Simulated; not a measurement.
## Molecular dynamics of AlCl2H

input.yaml

```yaml
crystal:
  periodic: [false, false, false]
  atoms:
    - { symbol: Al, position_ang: [-0.374467, 0.0, 0.550013] }
    - { symbol: H, position_ang: [1.082098, 0.0, 1.435486] }
    - { symbol: Cl, position_ang: [2.090945, 0.0, 0.104021] }
    - { symbol: Cl, position_ang: [-1.431776, 0.0, -1.300321] }
basis:
  gaussian: { orbitals: cc-pVDZ }
hamiltonian:
  xc: pbe0
  dispersion: d4
md:
  timestep: 0.5
  n_steps: 200
  ensemble: nve
  temperature: 100.0
  initial_velocities: maxwell_boltzmann
  seed: 9742
```

Run as:

```bash
$ dft run input.yaml --threads 1 --pin off --max-ram 2048MiB --backend cpu --events-out ev --progress --plain --runs-dir out
```

It starts at the highest image of a converged band. Of that band: Neighbouring images differ by up to 1.3 eV, so the band resolves the path poorly. A vibrational analysis at the climbing image gives one clearly imaginary mode, 1036i cm⁻¹: a first-order saddle point.

Output, in part (step lines, the closing report, with atoms numbered from 0):

```
md step     0: t =     0.00 fs  T =   100.0 K  F+E_penalty+E_count = -31648.19901770 eV  E_kin = 0.025852 eV  conserved = -31648.17316570 eV  (26 SCF iters)
md step     1: t =     0.50 fs  T =   100.1 K  F+E_penalty+E_count = -31648.19904079 eV  E_kin = 0.025876 eV  conserved = -31648.17316526 eV  (23 SCF iters)
md step     2: t =     1.00 fs  T =   100.4 K  F+E_penalty+E_count = -31648.19911545 eV  E_kin = 0.025951 eV  conserved = -31648.17316439 eV  (22 SCF iters)
md step     3: t =     1.50 fs  T =   100.9 K  F+E_penalty+E_count = -31648.19925475 eV  E_kin = 0.026092 eV  conserved = -31648.17316311 eV  (23 SCF iters)
md step     4: t =     2.00 fs  T =   101.8 K  F+E_penalty+E_count = -31648.19947850 eV  E_kin = 0.026317 eV  conserved = -31648.17316142 eV  (23 SCF iters)
md step     5: t =     2.50 fs  T =   103.1 K  F+E_penalty+E_count = -31648.19981326 eV  E_kin = 0.026654 eV  conserved = -31648.17315931 eV  (23 SCF iters)
md step     6: t =     3.00 fs  T =   105.0 K  F+E_penalty+E_count = -31648.20029240 eV  E_kin = 0.027136 eV  conserved = -31648.17315678 eV  (24 SCF iters)
md step     7: t =     3.50 fs  T =   107.5 K  F+E_penalty+E_count = -31648.20095620 eV  E_kin = 0.027802 eV  conserved = -31648.17315379 eV  (24 SCF iters)
[... lines left out ...]
Total energy: -31649.24054235 eV, -1163.0881373056 hartree
Atom 0 at    -0.232847    -0.009226     0.690473 Å, force    -0.788945     0.116769    -2.864494 eV/Å
Atom 1 at    -1.869170     0.033437     1.273986 Å, force     1.898458    -0.047130     0.799453 eV/Å
Atom 2 at     1.982222     0.013570    -0.001538 Å, force    -2.008810    -0.035429     1.297413 eV/Å
Atom 3 at    -1.346925    -0.007499    -1.297076 Å, force     0.899298    -0.034209     0.767629 eV/Å
Dipole moment:     0.013779    -0.015749     0.810676 e Å
```

The steps, from the saved trajectory:

| time (fs) | T (K) | potential energy less start (eV) | conserved less start (meV/atom) |
| --- | --- | --- | --- |
| 0 | 100 | 0.000 | 0.00 |
| 3 | 105 | -0.001 | 0.00 |
| 6 | 139 | -0.010 | 0.01 |
| 9 | 266 | -0.043 | 0.03 |
| 12 | 656 | -0.144 | 0.07 |
| 15 | 1708 | -0.415 | 0.12 |
| 18 | 3790 | -0.954 | -0.03 |
| 21 | 6068 | -1.544 | -0.28 |
| 24 | 7205 | -1.838 | -0.29 |
| 27 | 7363 | -1.878 | -0.21 |
| 30 | 7217 | -1.841 | -0.19 |
| 33 | 6892 | -1.757 | -0.26 |
| 36 | 5884 | -1.497 | -0.34 |
| 39 | 3618 | -0.910 | -0.23 |
| 42 | 1331 | -0.317 | 0.28 |
| 45 | 2206 | -0.545 | -0.11 |
| 48 | 4137 | -1.045 | -0.26 |
| 51 | 5709 | -1.451 | -0.23 |
| 54 | 7180 | -1.831 | -0.26 |
| 57 | 8302 | -2.122 | -0.33 |
| 60 | 8445 | -2.159 | -0.38 |
| 63 | 7126 | -1.818 | -0.32 |
| 66 | 4629 | -1.171 | -0.08 |
| 69 | 2337 | -0.578 | 0.10 |
| 72 | 1358 | -0.325 | 0.10 |
| 75 | 1619 | -0.393 | -0.01 |
| 78 | 2381 | -0.590 | 0.00 |
| 81 | 3664 | -0.922 | -0.03 |
| 84 | 5305 | -1.346 | -0.16 |
| 87 | 6497 | -1.655 | -0.24 |
| 90 | 6705 | -1.708 | -0.24 |
| 93 | 6081 | -1.547 | -0.18 |
| 96 | 5166 | -1.310 | -0.12 |
| 99 | 4359 | -1.101 | -0.11 |

The run went to its last step. The conserved energy stayed within 0.38 meV per atom of its start (net change -0.12 meV per atom), so the integration is sound. The kinetic energy rose, since the run started high on the potential surface and went downhill. A run of 0.1 ps of so small a system gives no equilibrium averages. The orbitals stay closed-shell, which can raise the energy where a bond breaks towards radicals; this wasn't checked here.

Between its relaxed ends the band would form H2–Cl3 and break Al1–H2, Al1–Cl3. These pairs go: H2–Cl3 1.67 → 4.06 Å, Al1–H2 1.70 → 1.74 Å, Al1–Cl3 2.51 → 2.32 Å. In the last frame they stand as before the step (other bonds may differ from the relaxed reactants and products). It ends as one piece, AlCl2H. Pairs count as bonded within 1.25 times the sum of covalent radii (0.12 Å more for H–H).

Last frame:

```xyz
4
Properties=species:S:1:pos:R:3
Al -0.233 -0.009 0.691
H -1.869 0.033 1.274
Cl 1.982 0.014 -0.002
Cl -1.347 -0.007 -1.297
```

Time of the run: 5.7 min on 1 thread of AMD EPYC 7R43 64-Core Processor (Zen 3) (shared host), peak memory 0.13 GiB.
